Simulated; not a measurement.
# CH4MgO: molecular dynamics

Aim: follow the molecule's vibrations and see whether its bonds hold. The start is relaxed first. Runs: 250 steps of 1 fs at constant energy, with velocities drawn for 400 K; 250 steps of 1 fs at constant energy, with velocities drawn for 300 K. SMILES of the start: C[O][MgH].

All numbers below are computed with an electronic-structure code (RKS B3LYP-D4/STO-3G).

**1. The system as given**

Bond lengths: C1–O2 1.358 Å, O2–Mg3 1.979 Å, C1–H4 1.118 Å, C1–H5 1.081 Å, C1–H6 1.181 Å, Mg3–H7 1.818 Å. Angles: C1–O2–Mg3 102.3°, O2–C1–H4 113.0°, O2–C1–H5 114.2°, O2–C1–H6 108.7°, H4–C1–H5 106.4°, H4–C1–H6 107.5°, H5–C1–H6 106.6°, O2–Mg3–H7 178.0°.

Structure file:

```xyz
7

C    -0.5901    0.7596   -0.0130
O    -0.7844   -0.4026    0.6620
Mg    0.8258   -1.4456    0.1757
H    -0.5037    0.6146   -1.1179
H     0.2898    1.3079    0.2923
H    -1.5138    1.4698    0.1815
H     2.3377   -2.3717   -0.2265
```

**2. Relaxing the start**

Input file input.yaml:

```yaml
crystal:
  periodic: [false, false, false]
  atoms:
    - { symbol: C, position_ang: [-0.5901, 0.7596, -0.013] }
    - { symbol: O, position_ang: [-0.7844, -0.4026, 0.662] }
    - { symbol: Mg, position_ang: [0.8258, -1.4456, 0.1757] }
    - { symbol: H, position_ang: [-0.5037, 0.6146, -1.1179] }
    - { symbol: H, position_ang: [0.2898, 1.3079, 0.2923] }
    - { symbol: H, position_ang: [-1.5138, 1.4698, 0.1815] }
    - { symbol: H, position_ang: [2.3377, -2.3717, -0.2265] }
basis:
  gaussian: { orbitals: STO-3G }
hamiltonian:
  xc: b3lyp
  dispersion: d4
relax:
  f_tol: 0.02
  max_steps: 40
scf:
  lower_state_search: "off"
```

Started as:

```
> dft run input.yaml --threads 1 --pin off --max-ram 2048MiB --backend cpu --events-out ev --progress --plain --runs-dir out
```

What it wrote, shortened:

```text
Warning: RAYON_NUM_THREADS=1 ignored (pool sized by the plan → 1); use --threads N
[...]
Functional definition: B3LYP
[...]
307 factors; integrals over basis functions are off by at most 1.0e-4 eV
[...]
mean field -8482.85774168 eV, -311.7392721191 hartree, gradient 7.6e-7 eV, S^2 0.000000; 0 other end points of the search recorded, 0 dependent functions left out
[...]
reference -8482.85790297 eV, -311.7392780464 hartree; 15, 15 occupied and 8, 8 virtual orbitals, 307 factors
relax step   1: F+E_penalty+E_count = -8482.99543074 eV  Δ(F+E_penalty+E_count) = +0.000e0 eV  max|allowed force component| = 5.640e0 eV/Å  Δτ_max = 0.0000 Å  (14 SCF iters, accepted)
[...]
relax step   5: F+E_penalty+E_count = -8484.21461502 eV  Δ(F+E_penalty+E_count) = -2.969e-3 eV  max|allowed force component| = 3.672e-2 eV/Å  Δτ_max = 0.0498 Å  (20 SCF iters, accepted)
[...]
relax step   6: F+E_penalty+E_count = -8484.21515596 eV  Δ(F+E_penalty+E_count) = -5.409e-4 eV  max|allowed force component| = 5.947e-3 eV/Å  Δτ_max = 0.0245 Å  (20 SCF iters, accepted)
Total energy: -8484.21531857 eV, -311.7891621499 hartree
Atom 0 at    -0.572757     0.764493    -0.038301 Å, force     0.001723     0.001074    -0.001553 eV/Å
Atom 1 at    -0.589264    -0.533840     0.594923 Å, force     0.001169    -0.002917     0.000915 eV/Å
Atom 2 at     0.879463    -1.456110     0.178767 Å, force    -0.003452     0.005807    -0.000745 eV/Å
Atom 3 at    -0.557780     0.750290    -1.159833 Å, force    -0.000744     0.001060    -0.001511 eV/Å
Atom 4 at     0.276313     1.433257     0.261879 Å, force     0.000070     0.001898     0.000412 eV/Å
Atom 5 at    -1.496142     1.328796     0.232356 Å, force    -0.002001    -0.000976     0.001620 eV/Å
Atom 6 at     2.121466    -2.354884    -0.115691 Å, force     0.003234    -0.005947     0.000861 eV/Å
Dipole moment:     0.187523    -0.054711    -0.083553 e Å
Checks for a lower state left out: stability, starts, cluster_reference, orbital_swaps, neighbouring_geometries, increment
```

It took 5.2 s on 1 thread of Arm Neoverse V2, shared host; peak memory 0.1 GiB.

Step by step:

| step | energy from step 1 (eV) | largest force component (eV/Å) |
| --- | --- | --- |
| 1 | 0.0000 | 5.6404 |
| 2 | -1.0252 | 2.0244 |
| 3 | -1.2080 | 0.4183 |
| 4 | -1.2162 | 0.1260 |
| 5 | -1.2192 | 0.0367 |
| 6 | -1.2197 | 0.0059 |

Step 1 is the start.

After: Bond lengths: C1–O2 1.445 Å, O2–Mg3 1.784 Å, C1–H4 1.122 Å, C1–H5 1.122 Å, C1–H6 1.115 Å, Mg3–H7 1.561 Å. Angles: C1–O2–Mg3 110.7°, O2–C1–H4 115.3°, O2–C1–H5 115.3°, O2–C1–H6 109.8°, H4–C1–H5 105.4°, H4–C1–H6 105.1°, H5–C1–H6 105.1°, O2–Mg3–H7 175.5°.

**3. Run 1**

250 steps of 1 fs at constant energy, with velocities drawn for 400 K, from the relaxed start.

Input file input.yaml:

```yaml
crystal:
  periodic: [false, false, false]
  atoms:
    - { symbol: C, position_ang: [-0.572757, 0.764493, -0.038301] }
    - { symbol: O, position_ang: [-0.589264, -0.53384, 0.594923] }
    - { symbol: Mg, position_ang: [0.879463, -1.45611, 0.178767] }
    - { symbol: H, position_ang: [-0.55778, 0.75029, -1.159833] }
    - { symbol: H, position_ang: [0.276313, 1.433257, 0.261879] }
    - { symbol: H, position_ang: [-1.496142, 1.328796, 0.232356] }
    - { symbol: H, position_ang: [2.121466, -2.354884, -0.115691] }
basis:
  gaussian: { orbitals: STO-3G }
hamiltonian:
  xc: b3lyp
  dispersion: d4
md:
  timestep: 1.0
  n_steps: 250
  ensemble: nve
  temperature: 400.0
  initial_velocities: maxwell_boltzmann
  seed: 261472
scf:
  lower_state_search: "off"
```

Started as:

```
> dft run input.yaml --threads 1 --pin off --max-ram 2048MiB --backend cpu --events-out ev --progress --plain --runs-dir out
```

What it wrote, shortened:

```text
Warning: RAYON_NUM_THREADS=1 ignored (pool sized by the plan → 1); use --threads N
[...]
Functional definition: B3LYP
[...]
311 factors; integrals over basis functions are off by at most 7.6e-5 eV
[...]
mean field -8484.07243676 eV, -311.7839113402 hartree, gradient 1.2e-6 eV, S^2 0.000000; 0 other end points of the search recorded, 0 dependent functions left out
[...]
reference -8484.07259917 eV, -311.7839173084 hartree; 15, 15 occupied and 8, 8 virtual orbitals, 311 factors
md step     0: t =     0.00 fs  T =   400.0 K  F+E_penalty+E_count = -8484.21517146 eV  E_kin = 0.258520 eV  conserved = -8483.95665147 eV  (12 SCF iters)
[...]
md step    17: t =    17.00 fs  T =   147.8 K  F+E_penalty+E_count = -8484.04743322 eV  E_kin = 0.095500 eV  conserved = -8483.95193306 eV  (21 SCF iters, 31 dispersion substeps)
[...]
md step    34: t =    34.00 fs  T =    81.9 K  F+E_penalty+E_count = -8484.00393289 eV  E_kin = 0.052911 eV  conserved = -8483.95102172 eV  (12 SCF iters, 31 dispersion substeps)
[...]
md step    51: t =    51.00 fs  T =   252.6 K  F+E_penalty+E_count = -8484.11805573 eV  E_kin = 0.163283 eV  conserved = -8483.95477304 eV  (21 SCF iters, 31 dispersion substeps)
[...]
md step    68: t =    68.00 fs  T =   214.8 K  F+E_penalty+E_count = -8484.09131254 eV  E_kin = 0.138855 eV  conserved = -8483.95245790 eV  (21 SCF iters, 31 dispersion substeps)
md step    69: t =    69.00 fs  T =   233.3 K  F+E_penalty+E_count = -8484.10417127 eV  E_kin = 0.150778 eV  conserved = -8483.95339374 eV  (21 SCF iters, 31 dispersion substeps)
md step    70: t =    70.00 fs  T =   245.2 K  F+E_penalty+E_count = -8484.11316277 eV  E_kin = 0.158496 eV  conserved = -8483.95466721 eV  (21 SCF iters, 31 dispersion substeps)
```

**4. The output, continued: dynamics from the start**

Output, continued, shortened:

```text
md step    71: t =    71.00 fs  T =   224.6 K  F+E_penalty+E_count = -8484.09978459 eV  E_kin = 0.145158 eV  conserved = -8483.95462640 eV  (21 SCF iters, 31 dispersion substeps)
[...]
md step    93: t =    93.00 fs  T =   196.3 K  F+E_penalty+E_count = -8484.07994639 eV  E_kin = 0.126901 eV  conserved = -8483.95304556 eV  (21 SCF iters, 31 dispersion substeps)
[...]
md step   115: t =   115.00 fs  T =   223.0 K  F+E_penalty+E_count = -8484.09832358 eV  E_kin = 0.144130 eV  conserved = -8483.95419368 eV  (21 SCF iters, 31 dispersion substeps)
[...]
md step   137: t =   137.00 fs  T =   276.5 K  F+E_penalty+E_count = -8484.13388845 eV  E_kin = 0.178728 eV  conserved = -8483.95516045 eV  (21 SCF iters, 31 dispersion substeps)
[...]
md step   159: t =   159.00 fs  T =   191.1 K  F+E_penalty+E_count = -8484.07600619 eV  E_kin = 0.123531 eV  conserved = -8483.95247470 eV  (21 SCF iters, 31 dispersion substeps)
md step   160: t =   160.00 fs  T =   147.7 K  F+E_penalty+E_count = -8484.04726578 eV  E_kin = 0.095477 eV  conserved = -8483.95178828 eV  (21 SCF iters, 31 dispersion substeps)
md step   161: t =   161.00 fs  T =   134.3 K  F+E_penalty+E_count = -8484.03845585 eV  E_kin = 0.086781 eV  conserved = -8483.95167472 eV  (21 SCF iters, 31 dispersion substeps)
```

**5. More of the same log: dynamics from the start**

Output, continued, shortened:

```text
md step   162: t =   162.00 fs  T =   154.3 K  F+E_penalty+E_count = -8484.05168716 eV  E_kin = 0.099753 eV  conserved = -8483.95193439 eV  (21 SCF iters, 31 dispersion substeps)
[...]
md step   181: t =   181.00 fs  T =    89.2 K  F+E_penalty+E_count = -8484.00957612 eV  E_kin = 0.057654 eV  conserved = -8483.95192203 eV  (13 SCF iters, 31 dispersion substeps)
[...]
md step   200: t =   200.00 fs  T =   176.4 K  F+E_penalty+E_count = -8484.06749899 eV  E_kin = 0.113984 eV  conserved = -8483.95351472 eV  (21 SCF iters, 31 dispersion substeps)
[...]
md step   219: t =   219.00 fs  T =   109.0 K  F+E_penalty+E_count = -8484.02135993 eV  E_kin = 0.070456 eV  conserved = -8483.95090403 eV  (12 SCF iters, 31 dispersion substeps)
[...]
Total energy: -8484.10928899 eV, -311.7852656346 hartree
Atom 0 at    -0.571597     0.767667    -0.028332 Å, force     0.749013     0.220074    -0.503255 eV/Å
Atom 1 at    -0.574983    -0.531118     0.582317 Å, force    -0.015195    -0.096848     0.071364 eV/Å
Atom 2 at     0.865209    -1.463631     0.177203 Å, force     0.668604    -0.248335    -0.063470 eV/Å
Atom 3 at    -0.493256     0.812410    -1.155887 Å, force    -0.639219    -0.358057     0.184844 eV/Å
Atom 4 at     0.266172     1.486442     0.230652 Å, force    -0.339026    -0.332746     0.641505 eV/Å
Atom 5 at    -1.521695     1.226977     0.284813 Å, force    -0.285113     0.819870    -0.303004 eV/Å
Atom 6 at     2.195845    -2.268044    -0.021866 Å, force    -0.139063    -0.003957    -0.027984 eV/Å
Dipole moment:     0.129154    -0.109576    -0.118602 e Å
Checks for a lower state left out: stability, starts, cluster_reference, orbital_swaps, neighbouring_geometries, increment
```

Wall time 2.5 min (1 thread of Arm Neoverse V2, shared host); peak memory 0.074 GiB.

**6. What the atoms did**

One step in 18; energies are changes from step 0:

| time (fs) | T (K) | potential energy change (meV/atom) | total energy change (meV/atom) |
| --- | --- | --- | --- |
| 0.0 | 400 | 0.0 | 0.00 |
| 18.0 | 157 | 23.1 | 0.65 |
| 36.0 | 197 | 19.2 | 0.42 |
| 54.0 | 100 | 28.5 | 0.87 |
| 72.0 | 172 | 21.6 | 0.49 |
| 90.0 | 213 | 17.8 | 0.55 |
| 108.0 | 299 | 9.5 | 0.16 |
| 126.0 | 223 | 16.9 | 0.53 |
| 144.0 | 218 | 17.3 | 0.44 |
| 162.0 | 154 | 23.4 | 0.67 |
| 180.0 | 126 | 25.8 | 0.56 |
| 198.0 | 149 | 23.8 | 0.61 |
| 216.0 | 269 | 12.5 | 0.37 |
| 234.0 | 237 | 15.5 | 0.44 |
| 250.0 | 239 | 15.1 | 0.29 |

time (fs), T (K) and a bar:
```
      0.0        400 ##############################
     11.0        235 ##############
     22.0        180 #########
     33.0         81 
     43.0        224 #############
     54.0        100 ##
     65.0        183 ##########
     76.0        182 #########
     87.0        283 ###################
     98.0        213 ############
    109.0        230 ##############
    120.0        215 #############
    130.0        223 #############
    141.0         82 
    152.0        101 ##
    163.0        201 ###########
    174.0        258 #################
    185.0        275 ##################
    196.0        184 ##########
    207.0        239 ###############
    217.0        184 ##########
    228.0        177 #########
    239.0        106 ##
    250.0        239 ###############
```

Maxima of the velocity power spectrum (cm⁻¹, relative height; resolution about 270 cm⁻¹): 400 (33), 770 (12), 1200 (54), 1700 (100), 2330 (60), 3300 (9).

**7. Frames from the trajectory**

Extended XYZ, with forces in eV/Å:

```xyz
7
time_fs=31.0 T=225 dE=0.1163
C    -0.550    0.739   -0.039   -0.476    1.082   -0.005
O    -0.607   -0.542    0.580    0.270   -0.661    0.269
Mg    0.878   -1.436    0.199    1.002   -0.935   -0.665
H    -0.599    0.772   -1.160   -0.335   -0.271   -0.058
H     0.343    1.396    0.163   -0.058   -0.150    0.419
H    -1.445    1.303    0.344    0.386    0.270   -0.468
H     2.088   -2.371   -0.358   -0.788    0.664    0.507
7
time_fs=62.0 T=97 dE=0.2010
C    -0.541    0.743   -0.041   -1.749    1.198    0.856
O    -0.612   -0.526    0.606    0.728   -1.237   -0.068
Mg    0.874   -1.453    0.157    0.720   -0.351    0.483
H    -0.722    0.723   -1.148    0.833    0.195   -0.124
H     0.324    1.393    0.272    0.143   -0.162   -0.823
H    -1.432    1.353    0.316    0.444   -0.208   -0.153
H     2.296   -2.260    0.176   -1.120    0.565   -0.170
7
time_fs=94.0 T=200 dE=0.1325
C    -0.599    0.768   -0.025    0.839    1.284   -0.619
O    -0.603   -0.519    0.571    0.646   -1.069    0.204
Mg    0.902   -1.470    0.193   -1.178    0.772    0.118
H    -0.583    0.805   -1.150   -0.844   -0.354   -0.113
H     0.332    1.403    0.136   -0.438   -0.059    0.799
H    -1.485    1.383    0.329    0.613   -0.325   -0.357
H     2.059   -2.394   -0.227    0.361   -0.249   -0.031
7
time_fs=125.0 T=174 dE=0.1512
C    -0.601    0.765   -0.025    0.423    0.667   -0.120
O    -0.567   -0.520    0.570   -0.630   -0.808    0.715
Mg    0.887   -1.462    0.185   -1.188    0.935    0.236
H    -0.608    0.706   -1.146    0.294    0.546   -0.041
H     0.272    1.395    0.330   -0.300    0.235   -0.688
H    -1.513    1.387    0.224    0.211   -0.604    0.176
H     1.993   -2.416   -0.107    1.190   -0.971   -0.277
7
time_fs=156.0 T=266 dE=0.0881
C    -0.588    0.751   -0.024    1.001    1.087   -0.622
O    -0.560   -0.518    0.598   -0.814   -0.604    0.549
Mg    0.865   -1.463    0.161   -0.214    0.277    0.180
H    -0.461    0.726   -1.140   -0.087    0.122   -0.074
H     0.241    1.441    0.334   -0.365   -0.056   -0.154
H    -1.527    1.339    0.130   -0.099   -0.374    0.270
H     2.165   -2.257    0.096    0.578   -0.453   -0.150
7
time_fs=188.0 T=194 dE=0.1371
C    -0.571    0.757   -0.039    1.561    0.243   -0.572
O    -0.613   -0.528    0.601    0.723   -0.654    0.093
Mg    0.892   -1.452    0.190    0.142   -0.412   -0.517
H    -0.380    0.750   -1.157   -0.670   -0.145    0.215
H     0.267    1.458    0.288   -0.621   -0.268    0.384
H    -1.524    1.270    0.154   -0.373    0.518   -0.174
H     2.047   -2.424   -0.425   -0.762    0.717    0.571
7
time_fs=219.0 T=109 dE=0.1938
C    -0.537    0.750   -0.044   -0.898    0.391    0.159
O    -0.617   -0.529    0.620    0.984   -0.686   -0.250
Mg    0.879   -1.450    0.162    0.463   -0.458    0.173
H    -0.540    0.722   -1.173    0.969    0.138    0.312
H     0.204    1.487    0.395    0.212   -0.485   -0.833
H    -1.490    1.272    0.126   -0.698    0.362    0.325
H     2.201   -2.387   -0.063   -1.031    0.739    0.114
7
time_fs=250.0 T=239 dE=0.1060
C    -0.572    0.768   -0.028    0.749    0.220   -0.503
O    -0.575   -0.531    0.582   -0.015   -0.097    0.071
Mg    0.865   -1.464    0.177    0.669   -0.248   -0.064
H    -0.493    0.812   -1.156   -0.639   -0.358    0.185
H     0.266    1.486    0.231   -0.339   -0.333    0.641
H    -1.522    1.227    0.285   -0.285    0.820   -0.303
H     2.196   -2.268   -0.022   -0.139   -0.004   -0.028
```

On run 1: The temperature starts at 400 K and averages 199 K in the second half, where it ranges from 67 to 343 K; a mean near half the start is what vibrations about a minimum give, since they share energy equally between motion and strain. The total energy strays from its start by at most 0.87 meV/atom, 4.7 % of the mean kinetic energy, fair for a step of 1 fs. The bonds all hold.

[end of part 1 of 2]
